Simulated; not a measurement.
# Reading a saddle point

A first-order saddle point of CH6ClSi, doublet, PBE0-D4/def2-TZVP, with one imaginary mode of 445i cm⁻¹:

| atom | x (Å) | y (Å) | z (Å) |
| --- | --- | --- | --- |
| Cl1 | 1.0848 | 0.3679 | 1.8732 |
| Si2 | -0.2274 | -0.7722 | 0.2342 |
| C3 | -0.4062 | 0.4096 | -1.1951 |
| H4 | 1.9038 | 1.1576 | 2.8252 |
| H5 | 0.5030 | -2.0124 | -0.1356 |
| H6 | -1.5299 | -1.1102 | 0.8646 |
| H7 | -0.9015 | 1.3272 | -0.8718 |
| H8 | 0.5737 | 0.6719 | -1.5986 |
| H9 | -1.0004 | -0.0395 | -1.9961 |

Basis: def2-TZVPP and def2-QZVPP; cores frozen in the correlated methods; orbitals are unrestricted. Extrapolation: Hartree–Fock as exp(−7.88 √X), correlation as X^−2.97.

(1) Which contacts change along the imaginary mode, and what lies on either side? (A judgement: the text doesn't fix the answer.)

(2) Which side is lower, and how far does the saddle lie above each? (Judge from chemistry; the value comes from the calculation.)

The T1 diagnostic stays at or below 0.017. ⟨S²⟩ of the unrestricted Hartree–Fock references: 0.75 to 0.80 (a pure state has 0.75). The unrestricted reference is spin-contaminated, which hurts MP2 most.

Results:

(1) Computed: The step is CH₅ClSi ([CH3][SiH2][Cl]) + H → CH₅Si ([CH3][SiH2]) + HCl, with the molecules in contact on both sides. Shortening one way: Cl1–H4; lengthening the same way: Cl1–Si2.
| pair | one side (Å) | saddle (Å) | other side (Å) |
| --- | --- | --- | --- |
| Cl1–H4 | 3.52 | 1.48 | 1.28 |
| Cl1–Si2 | 2.06 | 2.39 | 3.83 |

(2) The calculation gives: The side with Cl1–Si2 short is lower by 6.86 kcal/mol; the saddle lies 21.40 kcal/mol above it and 14.54 kcal/mol above the other (CCSD(T) at an estimated basis limit (MP2 extrapolated from triple and quadruple zeta, plus CCSD(T) − MP2 in triple zeta); electronic energies).

Radical steps of this kind take place in plasma deposition and etching.

Labels in which every atom is bracketed show which atoms are joined, not bond orders.

For scale, one of the runs: CCSD(T)/def2-TZVPP, 199 basis functions, launched by `dft run in.yaml --threads 4 --pin off --events-out ev --progress --plain --max-ram 9574MiB`. Hardware: 4 CPU threads of an Arm Neoverse N1, shared host. Wall time 2.8 min; peak host memory 5.8 GiB.
